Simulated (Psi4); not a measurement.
**CCl2 (dichloromethylene): a first try and a second**

Aim: the charge distribution of CCl2 (dichloromethylene) at CISD/cc-pCVDZ (opdm yes).

The calculation is run with Psi4 1.11.

## (1) The molecule

CCl2: 3 atoms, total charge 0, spin state singlet. As SMILES, `Cl[C]Cl`. The coordinates come from a PBE0-D4/def2-TZVP relaxation.

Bond lengths: Cl1–C2 1.708 Å, C2–Cl3 1.708 Å. Angles: Cl1–C2–Cl3 109.5°.

## (2) The input as first written

File calc.dat:

```
memory 1600 MB

molecule geom {
  0 1
  Cl     1.236700    -0.329300     0.644300
  C     -0.231600    -0.585100    -0.189800
  Cl    -1.005100     0.914500    -0.454500
  units bohr
  symmetry c1
}

set basis cc-pCVDZ
set reference rhf
set scf_type pk
set freeze_core true
set opdm true
set maxiter 60

energy_value, wavefunction = energy('cisd', return_wfn=True)
oeprop(wavefunction, 'LOWDIN_CHARGES', 'ESP_AT_NUCLEI', title='CISD')
print_variables()
```

Run with:

```sh
$ psi4 calc.dat calc.out -n 1
```

calc.out:

```text
[...]
  Running in c1 symmetry.
[...]
  Nuclear repulsion =  223.052063943758583
[...]
  Multiplicity = 1
[...]
  Nalpha       = 20
  Nbeta        = 20
[...]
    Number of basis functions: 72
[...]
   @RHF iter   1:  -952.52817293997794    9.45668e+00   1.08886e-02 ADIIS/DIIS
[...]
   @RHF iter  11:  -952.69273546378281   -1.70530e-12   2.64993e-09 DIIS
[...]
    Orbital Energies [Eh]
    ---------------------
    Doubly Occupied:
       1A   -104.895793     2A   -104.895785     3A    -11.552560
       4A    -10.723963     5A    -10.721280     6A     -8.210068
       7A     -8.208441     8A     -8.157663     9A     -8.157279
      10A     -8.156565    11A     -8.155470    12A     -1.878516
      13A     -1.285009    14A     -1.117057    15A     -0.993185
      16A     -0.796850    17A     -0.708548    18A     -0.431563
      19A     -0.328546    20A     -0.247379
[...]
  @RHF Final Energy:  -952.69273546378281
   => Energetics <=
    Nuclear Repulsion Energy =            223.0520639437585828
    One-Electron Energy =               -1752.2465599793074489
    Two-Electron Energy =                 576.5017605717659990
    Total Energy =                       -952.6927354637828103
[...]
 Multipole Moments:
 ------------------------------------------------------------------------------------
     Multipole            Electronic (a.u.)      Nuclear  (a.u.)        Total (a.u.)
 ------------------------------------------------------------------------------------
 L = 1.  Multiply by 2.5417464519 to convert [e a0] to [Debye]
 Dipole X            :          0.1170931           -0.0626541            0.0544389
 Dipole Y            :          0.2337132           -0.1250832            0.1086300
 Dipole Z            :         -0.0000000            0.0000000           -0.0000000
 Magnitude           :                                                    0.1215075
[...]
      * SCS-MP2 total energy:                 -953.053668874966
[...]
      * MP2 total energy:                     -953.075128670742
[...]
      * CISD total energy:                    -953.052831764339
[...]
```

Wall time 6.6 s (1 thread of INTEL XEON PLATINUM 8581C at 2.30GHz (Emerald Rapids), shared host); peak memory 0.44 GiB.

## (3) What went wrong

The program ended normally, but the settings are unsound, so its numbers aren't properties of the molecule.

The fault: the coordinates are read in the wrong unit, so the molecule is scaled by the ratio of bohr to ångström. As the program read them, the closest atoms are 0.90 Å apart, against 1.71 Å in the sound input.

## (4) Try two

File job.dat:

```
memory 1600 mb

molecule {
  Cl
  C 1 r2
  Cl 2 r3 1 a3

  r2 = 1.707941
  r3 = 1.707972
  a3 = 109.48262
  symmetry c1
}

set basis cc-pCVDZ
set reference rhf
set scf_type pk
set freeze_core true
set opdm true

e_tot, wfn = energy("cisd", return_wfn=True)
oeprop(wfn, "LOWDIN_CHARGES", "ESP_AT_NUCLEI", title="CISD")
```

Run with:

```sh
$ psi4 -n 1 job.dat job.out
```

job.out:

```text
[...]
  Running in c1 symmetry.
[...]
  Nuclear repulsion =  118.034058019564640
[...]
  Multiplicity = 1
[...]
  Nalpha       = 20
  Nbeta        = 20
[...]
    Number of basis functions: 72
[...]
   @RHF iter   1:  -956.73221776845708   -2.86323e-01   3.84247e-03 ADIIS/DIIS
[...]
   @RHF iter  12:  -956.76489845012998   -1.36424e-12   2.58737e-09 DIIS
[...]
    Orbital Energies [Eh]
    ---------------------
    Doubly Occupied:
       1A   -104.880624     2A   -104.880618     3A    -11.407112
       4A    -10.607227     5A    -10.607191     6A     -8.074132
       7A     -8.074125     8A     -8.071600     9A     -8.071593
      10A     -8.070938    11A     -8.070932    12A     -1.234809
      13A     -1.132533    14A     -0.808056    15A     -0.619618
      16A     -0.585501    17A     -0.557748    18A     -0.486108
      19A     -0.469694    20A     -0.398780
[...]
  @RHF Final Energy:  -956.76489845012998
   => Energetics <=
    Nuclear Repulsion Energy =            118.0340580195646396
    One-Electron Energy =               -1555.3800307085446093
    Two-Electron Energy =                 480.5810742388500216
    Total Energy =                       -956.7648984501299765
[...]
 Multipole Moments:
 ------------------------------------------------------------------------------------
     Multipole            Electronic (a.u.)      Nuclear  (a.u.)        Total (a.u.)
 ------------------------------------------------------------------------------------
 L = 1.  Multiply by 2.5417464519 to convert [e a0] to [Debye]
 Dipole X            :          0.5386421           -0.2158728            0.3227693
 Dipole Y            :          0.3808840           -0.1526088            0.2282752
 Dipole Z            :         -0.0000000            0.0000000           -0.0000000
 Magnitude           :                                                    0.3953348
[...]
      * SCS-MP2 total energy:                 -957.145728758109
[...]
      * MP2 total energy:                     -957.159082345538
[...]
      * CISD total energy:                    -957.140655727479
[...]
```

Run time: 6.3 s. Hardware: 1 thread of INTEL XEON PLATINUM 8581C at 2.30GHz (Emerald Rapids), shared host; peak memory 0.44 GiB.

Atomic charges (e):

| atom | Löwdin |
| --- | --- |
| Cl1 | +0.179 |
| C2 | -0.359 |
| Cl3 | +0.179 |

## (5) What came out

Level: CISD/cc-pCVDZ (opdm yes).

| quantity | value |
| --- | --- |
| total energy | -957.14066 Eh |
| correlation energy (11 core orbitals frozen) | -375.8 mEh |

The first attempt's energy was +111.235 eV off this one.
